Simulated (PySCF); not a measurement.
Ranking problems on computed properties.

Species are written as SMILES; each is one conformer at its optimised geometry, gas phase, non-relativistic unless stated; the electronic structure was computed with PySCF and density fitting.

The conformers computed, where there is a choice (atom-mapped SMILES and torsion angles):
- `[F:1]/[CH:2]=[CH:3]\[CH:4]([F:5])[F:6]`: C2–C3–C4–F5 -122°
- `[CH3:1][CH2:2][CH2:3][SH:4]`: C1–C2–C3–S4 -179°, H–S4–C3–C2 -61°
- `[O:1]=[C:2]([OH:3])[c:4]1[cH:5][cH:6][c:7]([SH:8])[o:9]1`: O1–C2–C4–C5 0°, H–O3–C2–O1 0°, H–S8–C7–C6 180°
- `[CH3:1][C:2]#[C:3][CH2:4][CH2:5][Cl:6]`: C3–C4–C5–Cl6 180°
- `[F:1][CH2:2][CH:3]=[C:4]([F:5])[F:6]`: F1–C2–C3–C4 134°
- `[CH2:1]=[C:2]([F:3])[CH:4]([F:5])[F:6]`: C1–C2–C4–F5 53°
- `[CH3:1][C:2]([CH3:3])=[P:4][PH2:5]`: H–P5–P4–C2 -93°, H–P5–P4–C2 175°
- `[CH3:1][NH:2][C:3]([CH3:4])=[O:5]`: C1–N2–C3–C4 180°
- `[CH2:1]=[CH:2][SiH2:3][CH2:4][F:5]`: C1–C2–Si3–C4 133°, C2–Si3–C4–F5 60°
- `[CH3:1][N:2]([CH3:3])[CH:4]=[O:5]`: C1–N2–C4–O5 180°
- `[F:1]/[CH:2]=[CH:3]/[CH:4]([F:5])[F:6]`: C2–C3–C4–F5 -120°
- `[F:1]/[CH:2]=[C:3](/[F:4])[CH2:5][F:6]`: C2–C3–C5–F6 95°

(1) Rank by lowest triplet excitation (Tamm–Dancoff), lowest first (TDA CAM-B3LYP/def2-SVPD at GFN2-xTB geometries).
A. `F/C=C\C(F)F` (C3H3F3)
B. `CCCS` (C3H8S)
C. `O=C(O)C1=CC=C(S)O1` (C5H4O3S)
D. `F/C=C/F` (C2H2F2)
E. `CC#CCCCl` (C5H7Cl)
F. `FCC=C(F)F` (C3H3F3)

(2) Rank by HOMO energy, highest first (CAM-B3LYP/def2-SVPD at GFN2-xTB geometries).
A. `FC(C(F)F)=C` (C3H3F3)
B. `C(C#CC)CCl` (C5H7Cl)
C. `O=C(O)C1=CC=C(S)O1` (C5H4O3S)
D. `CCCS` (C3H8S)
E. `FCC=C(F)F` (C3H3F3)
F. `F/C=C/F` (C2H2F2)

(3) Give the two extremes of that set in hartree.

(4) Rank by dipole moment, lowest first (CAM-B3LYP/def2-SVPD at GFN2-xTB geometries).
A. `F/C=C/F`
B. `C=C[SiH2]CF`
C. `CC(C)=PP`
D. `O=C(O)c1ccc(S)o1`
E. `CN(C)C=O`
F. `CC#CCCCl`
G. `CNC(C)=O`

(5) Give the two extremes of that set in atomic units.

(6) Rank by static isotropic polarisability, lowest first (CAM-B3LYP/def2-SVPD at GFN2-xTB geometries).
A. `Sc1ccc(o1)C(=O)O` (C5H4O3S)
B. `O=C(C)NC` (C3H7NO)
C. `C=C[SiH2]CF` (C3H7FSi)
D. `F/C=C/F` (C2H2F2)
E. `F/C=C\C(F)F` (C3H3F3)
F. `CC#CCCCl` (C5H7Cl)
G. `CCCS` (C3H8S)

(7) Rank by smallest rotational constant, highest first (GFN2-xTB).
A. `CCCS` (C3H8S)
B. `C([SiH2]C=C)F` (C3H7FSi)
C. `F/C=C\C(F)F` (C3H3F3)
D. `O=C(NC)C` (C3H7NO)
E. `CC#CCCCl` (C5H7Cl)
F. `O=C(O)c1ccc(S)o1` (C5H4O3S)
G. `C=C(F)C(F)F` (C3H3F3)

(8) Rank by electronic spatial extent ⟨r²⟩ about the centre of nuclear charge, highest first (CAM-B3LYP/def2-SVPD at GFN2-xTB geometries).
A. `F/C=C\C(F)F` (C3H3F3)
B. `CCCS` (C3H8S)
C. `CC#CCCCl` (C5H7Cl)
D. `F/C=C/C(F)F` (C3H3F3)
E. `F/C=C(/F)CF` (C3H3F3)
F. `CN(C)C=O` (C3H7NO)
G. `C=C[SiH2]CF` (C3H7FSi)
H. `FC(F)C(F)=C` (C3H3F3)

(9) By how much do the two ends of that ranking differ?

Results:

(1) C (3.09 eV), D (4.32 eV), A (4.44 eV), F (4.61 eV), B (5.09 eV), E (5.54 eV).

(2) C (-7.76 eV), D (-8.13 eV), B (-8.87 eV), F (-9.13 eV), E (-9.43 eV), A (-9.72 eV).

(3) `C=C(F)C(F)F`: -0.357 Eh; `O=C(O)c1ccc(S)o1`: -0.285 Eh.

(4) A (0.00 D), C (1.54 D), B (1.75 D), D (1.94 D), F (2.49 D), G (3.97 D), E (4.23 D).

(5) `F/C=C/F`: 0.00 au; `CN(C)C=O`: 1.66 au.

(6) D (27.2 au), E (40.1 au), B (49.5 au), G (60.1 au), C (65.0 au), F (75.3 au), A (93.8 au).

(7) D (2.921 GHz), G (2.469 GHz), A (2.279 GHz), C (1.920 GHz), B (1.750 GHz), E (0.821 GHz), F (0.658 GHz).

(8) C (1313 bohr²), G (699 bohr²), D (644 bohr²), A (598 bohr²), E (574 bohr²), B (560 bohr²), H (526 bohr²), F (439 bohr²).

(9) By 874 bohr², between `CC#CCCCl` and `CN(C)C=O`.

Run times: 13 timed runs behind this (TDDFT CAM-B3LYP/def2-SVPD; inputs of 6 to 13 atoms) needed 5.3 to 65 s of wall time each (median 31 s), on one thread of various Arm Neoverse and Intel Xeon processors (where recorded). Some hosts were shared, so the times are rough.
